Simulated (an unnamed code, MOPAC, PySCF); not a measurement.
Complex: HCl (SMILES Cl) (first 2 atoms) with HCl (SMILES Cl); geometry from B3LYP-D3(BJ)/def2-TZVP, rigid monomers moved along the line of their centres of mass till Cl1···H4 is 2.86 Å.
(charge 0, multiplicity 1):
```xyz
4

Cl     0.162     0.470     0.070
H     -0.610    -0.446    -0.393
Cl    -0.775    -1.127     3.752
H     -0.355    -0.481     2.720
```

Counterpoise-corrected where a basis set is named; no monomer relaxation. Rows marked so take none.

Cores are frozen in the correlated methods. CBS(a, b) extrapolates the correlation energy as X⁻³ and adds the Hartree–Fock energy of set b. Rows in 3-21G, 6-31G*, LANL2DZ, STO-3G carry no dispersion term and start afresh at each structure (6-31G* with six Cartesian d functions). MP2/6-31G* freezes PySCF's default core. LANL2DZ brings its own core potentials from Na on. The state reached by PM3, PM7 isn't checked; PM7 holds dispersion and hydrogen-bond terms.

Codes used: unnamed code; MOPAC for PM3, PM7 (differences of heats of formation); PySCF for 3-21G rows, 6-31G* rows, LANL2DZ rows, STO-3G rows, the dispersion terms. Values without a source in brackets are computed.

Other levels give for the interaction energy: PBE/def2-TZVPPD -1.59; B3LYP/def2-TZVPPD -1.08; B3LYP-D3(BJ)/def2-TZVPPD -1.86; wB97M-V/def2-TZVPPD -1.62; MP2/CBS(aug-cc-pV(T+d)Z, aug-cc-pV(Q+d)Z) + ΔCCSD(T)/aug-cc-pV(T+d)Z -1.72 kcal/mol.

Common cheap choices:

```csv
level,interaction energy (kcal/mol),"less -1.72 (MP2/CBS(aug-cc-pV(T+d)Z, aug-cc-pV(Q+d)Z) + ΔCCSD(T)/aug-cc-pV(T+d)Z)"
PM3,-0.96,0.77
PM7,-1.30,0.42
HF/STO-3G (no counterpoise),-1.09,0.64
HF/3-21G (no counterpoise),-1.58,0.14
BP86/6-31G* (no counterpoise),-1.32,0.41
B3LYP/LANL2DZ (no counterpoise),-1.74,-0.02
M06-2X/6-31G* (no counterpoise),-1.77,-0.04
MP2/6-31G*,-1.23,0.50
```
